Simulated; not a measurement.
A first try at a search for lower mean-field states of BClH4Si, SMILES B[SiH2]Cl, using the program through its Python package.

Script `run_states.py`:
```python
import dft as az
from ase import Atoms
import numpy as np

atoms = Atoms(['B', 'Si', 'Cl', 'H', 'H', 'H', 'H'], positions=[
    [-1.0436, -0.0445, -0.5063],
    [0.5564, -0.1365, 0.4884],
    [1.7183, 1.5462, 0.0899],
    [-1.3728, -0.9432, -1.1201],
    [-1.3583, 1.0402, -1.012],
    [0.2531, -0.1826, 1.9245],
    [1.3082, -1.3477, 0.0898],
])
bclh4si = az.Crystal.molecule_from_ase(atoms)
symbols = [site.symbol for site in bclh4si.cartesian_sites]

start = np.array([site.position_ang for site in bclh4si.cartesian_sites])
for factor in [1.0, 1.3]:
    xyz = (start - start.mean(axis=0)) * factor
    scaled = az.Crystal.molecule()
    for symbol, place in zip(symbols, xyz):
        scaled = scaled.atom(symbol, place.tolist())
    base = scaled.calculation().basis(gaussian='cc-pVDZ').functional('pbe', dispersion='d4').spin('collinear')
    for search in ('off', 'standard'):
        try:
            rep = base.scf(lower_state_search=search).run(threads=1, backend='cpu').report
        except az.DftError as error:
            print(f'x{factor} search {search}: {type(error).__name__}')
            continue
        state = rep['mean_field']['state']
        print(f'all distances x{factor}, search {search:8s} E = {rep["total_energy"]:.5f} eV  <S^2> = {abs(state["spin_squared"]):.3f}  other states met: {len(rep["mean_field"]["others"])}')
```

```console
$ python run_states.py
Traceback (most recent call last):
  File "run_states.py", line 31, in <module>
    print(f'all distances x{factor}, search {search:8s} E = {rep["total_energy"]:.5f} eV  <S^2> = {abs(state["spin_squared"]):.3f}  other states met: {len(rep["mean_field"]["others"])}')
                                                             ~~~^^^^^^^^^^^^^^^^
KeyError: 'total_energy'
```

What is wrong, and how is it mended?

The fault: the report has no such key (the free energy stands under free_energy_ev). Mended:

The script, `run_states.py`:
```python
import dft as az
from ase import Atoms
import numpy as np

atoms = Atoms(['B', 'Si', 'Cl', 'H', 'H', 'H', 'H'], positions=[
    [-1.0436, -0.0445, -0.5063],
    [0.5564, -0.1365, 0.4884],
    [1.7183, 1.5462, 0.0899],
    [-1.3728, -0.9432, -1.1201],
    [-1.3583, 1.0402, -1.012],
    [0.2531, -0.1826, 1.9245],
    [1.3082, -1.3477, 0.0898],
])
bclh4si = az.Crystal.molecule_from_ase(atoms)
symbols = [site.symbol for site in bclh4si.cartesian_sites]

start = np.array([site.position_ang for site in bclh4si.cartesian_sites])
for factor in [1.0, 1.3]:
    xyz = (start - start.mean(axis=0)) * factor
    scaled = az.Crystal.molecule()
    for symbol, place in zip(symbols, xyz):
        scaled = scaled.atom(symbol, place.tolist())
    base = scaled.calculation().basis(gaussian='cc-pVDZ').functional('pbe', dispersion='d4').spin('collinear')
    for search in ('off', 'standard'):
        try:
            rep = base.scf(lower_state_search=search).run(threads=1, backend='cpu').report
        except az.DftError as error:
            print(f'x{factor} search {search}: {type(error).__name__}')
            continue
        state = rep['mean_field']['state']
        print(f'all distances x{factor}, search {search:8s} E = {rep["free_energy_ev"]:.5f} eV  <S^2> = {abs(state["spin_squared"]):.3f}  other states met: {len(rep["mean_field"]["others"])}')
```

After the fix:

```console
$ python run_states.py
all distances x1.0, search off      E = -21130.58598 eV  <S^2> = 0.000  other states met: 0
all distances x1.0, search standard E = -21130.58598 eV  <S^2> = 0.000  other states met: 0
all distances x1.3, search off      E = -21125.80792 eV  <S^2> = 0.000  other states met: 0
all distances x1.3, search standard E = -21125.80792 eV  <S^2> = 0.000  other states met: 2
```

Reading the output:
- Total energies depend on the basis set; only differences at equal settings carry meaning.
- The count of other states can hold repeated and symmetry-equivalent ends of the search; scaling all distances is a test, and for more than two atoms no physical path.
- The geometry comes from a force field and isn't relaxed at this level.
- Finished in 9.2 s on 1 thread of Arm Neoverse V1, with other jobs on the host, peak memory 0.2 GiB.
